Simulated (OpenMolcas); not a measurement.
# NOF (nitrosyl fluoride), step by step, part 2 of 2

OpenMolcas 26.06.

**5. A single-point energy at SC-NEVPT2(4,4)/STO-3G (run 4)**

File step4.input:

```
&gateway
baslib = $CurrDir
coord
3
angstrom
O        1.743000      -0.298610       0.928153
N        1.023580      -1.024120       0.453323
F       -1.017290       0.239580      -0.534650
basis = STO-3G
group = NoSym
&seward
&rasscf
fileorb = $CurrDir/step2.RasOrb
spin = 1
nactel = 4 0 0
inactive = 10
ras2 = 4
orblisting = Nothing
&caspt2
sc-nevpt2
frozen = 3
```

The basis set STO-3G is read from a file made from the Basis Set Exchange's data (not shown).

Run with:

```console
$ export MOLCAS_MEM=1860
$ pymolcas step4.input > step4.log
```

The log of the run, cut to the lines that bear on the results:

```text
--- Start Module: gateway ---
[...]
--- Stop Module: gateway /rc=_RC_ALL_IS_WELL_ ---
[...]
      Basis functions           15
[...]
--- Start Module: rasscf ---
[...]
      Number of active orbitals                  4
[...]
      Spin quantum number                      0.0
[...]
      Active orbitals                            4
[...]
      Number of CSFs                            20
[...]
      Number of root(s) required                 1
[...]
      Convergence after  4 iterations
[...]
      printout of CI-coefficients larger than  0.05 for root  1
      energy=    -225.553987
      conf/sym  1111     Coeff  Weight
             1  2200  -0.73400 0.53876
             6  2020   0.64024 0.40991
            14  0202   0.16831 0.02833
            20  0022  -0.14628 0.02140
      Natural orbitals and occupation numbers for root  1
      sym 1:   1.898946   1.135778   0.864222   0.101054
      ************************************************************************************************************************
      *                                                    Final results                                                     *
[...]
::    RASSCF root number  1 Total energy:   -225.55398693
[...]
      Total electronic charge=   24.000000
      Total            charge=   -0.000000
[...]
      Dipole Moment (debye):
      Origin of the operator (angstrom)=    0.4671   -0.2973    0.2252
                   X=  2.9734E-01               Y=  2.5871E-01               Z=  1.9180E-01           Total=  4.3832E-01
      Quadrupole Moment (debye*angstrom):
[...]
--- Stop Module: rasscf /rc=_RC_ALL_IS_WELL_ ---
--- Start Module: caspt2 ---
[...]
 ###    WARNING: User changed nr of frozen orbitals.                         ###
 ###############################################################################
[...]
      E2 (Variational):          -0.0646069511
[...]
      E2 (Variational):          -0.0643208060
      Total energy:            -225.6183077351
[...]
      Reference weight:           0.97315
[...]
::    SC-NEVPT2 Root  1     Total energy:   -225.61830774
[...]
--- Stop Module: caspt2 /rc=_RC_ALL_IS_WELL_ ---
[...]
```

It took 1.7 s on 1 thread of Arm Neoverse V1, shared host; peak memory 0.37 GiB.

**6. The energy at MRCI(4,4)/STO-3G (run 5)**

File step5.inp:

```
>>> EXPORT MOLCAS_PRINT=2

&gateway
  baslib = $CurrDir
  coord
  3
  angstrom
  O        1.743000      -0.298610       0.928153
  N        1.023580      -1.024120       0.453323
  F       -1.017290       0.239580      -0.534650
  basis = STO-3G
  group = NoSym

&seward

&rasscf
  fileorb = $CurrDir/step2.RasOrb
  spin = 1
  nactel = 4 0 0
  inactive = 10
  ras2 = 4
  orblisting = Nothing

&motra
  lumorb
  frozen = 3

&guga
  electrons = 18
  spin = 1
  inactive = 7
  active = 4
  ciall = 1

&mrci
  sdci
```

The basis set STO-3G is read from a file made from the Basis Set Exchange's data (not shown).

Run with:

```console
$ export MOLCAS_MEM=1860
$ pymolcas step5.inp > step5.log
```

The log of the run, cut to the lines that bear on the results:

```text
--- Start Module: gateway ---
[...]
--- Stop Module: gateway /rc=_RC_ALL_IS_WELL_ ---
[...]
      Basis functions           15
[...]
      Number of active orbitals                  4
[...]
      Spin quantum number                      0.0
[...]
      Active orbitals                            4
[...]
      Number of CSFs                            20
[...]
      Number of root(s) required                 1
[...]
      Convergence after  4 iterations
[...]
      printout of CI-coefficients larger than  0.05 for root  1
      energy=    -225.553987
      conf/sym  1111     Coeff  Weight
             1  2200  -0.73400 0.53876
             6  2020   0.64024 0.40991
            14  0202   0.16831 0.02833
            20  0022  -0.14628 0.02140
      Natural orbitals and occupation numbers for root  1
      sym 1:   1.898946   1.135778   0.864222   0.101054
      ************************************************************************************************************************
      *                                                    Final results                                                     *
[...]
::    RASSCF root number  1 Total energy:   -225.55398693
[...]
      Dipole Moment (debye):
      Origin of the operator (angstrom)=    0.4671   -0.2973    0.2252
                   X=  2.9734E-01               Y=  2.5871E-01               Z=  1.9180E-01           Total=  4.3832E-01
      Quadrupole Moment (debye*angstrom):
[...]
      *** WARNING: Default frozen orbitals is overwritten by user input.
      *** Default values:   3
[...]
--- Start Module: guga ---
[...]
--- Stop Module: guga /rc=_RC_ALL_IS_WELL_ ---
--- Start Module: mrci ---
[...]
       (But an ACPF correction will be computed)
       USE THE DEFAULT ACPF G-VALUE GFAC=  0.11111111111111110
[...]
                      CI ENERGY:  -225.63259812
[...]
                ACPF CORRECTION:    -0.00360150
[...]
      Total electronic charge=   24.000000
      Total            charge=   -0.000000
[...]
     ACPF CORRECTION:     -0.00360150
[...]
  CI State   1     Total energy:   -225.63259812     QDav:     -0.00407503     QACPF:     -0.00360150
[...]
--- Stop Module: mrci /rc=_RC_ALL_IS_WELL_ ---
[...]
```

It took 3.6 s on 1 thread of Arm Neoverse V1, shared host; peak memory 0.37 GiB.

**7. Results**

This closing draws on all 2 parts.

| quantity | value |
| --- | --- |
| run 1, UHF/STO-3G: total energy | -225.50842 Eh |
| run 1, UHF/STO-3G: dipole moment | 0.26 D |
| run 1, UHF/STO-3G: HOMO energy | -8.71 eV |
| run 1, UHF/STO-3G: LUMO energy | 6.50 eV |
| run 1, UHF/STO-3G: HOMO–LUMO gap | 15.20 eV |
| run 1, UHF/STO-3G: ⟨S²⟩ | 1.094 |
| run 2, CASSCF(4,4)/STO-3G: total energy | -225.55399 Eh |
| run 2, CASSCF(4,4)/STO-3G: dipole moment (CASSCF density) | 0.44 D |
| run 4, SC-NEVPT2(4,4)/STO-3G: total energy | -225.61831 Eh |
| run 4, SC-NEVPT2(4,4)/STO-3G: dipole moment (CASSCF density) | 0.44 D |
| run 5, MRCI(4,4)/STO-3G: total energy | -225.63260 Eh |
| run 5, MRCI(4,4)/STO-3G: dipole moment (CASSCF density) | 0.44 D |
| run 3, CASPT2(4,4)/STO-3G | no result (crashed) |

⟨S²⟩ (run 1, UHF/STO-3G) is 1.09 where a pure singlet has 0.00: the reference is spin-contaminated. 1 of the 5 runs did not end normally.
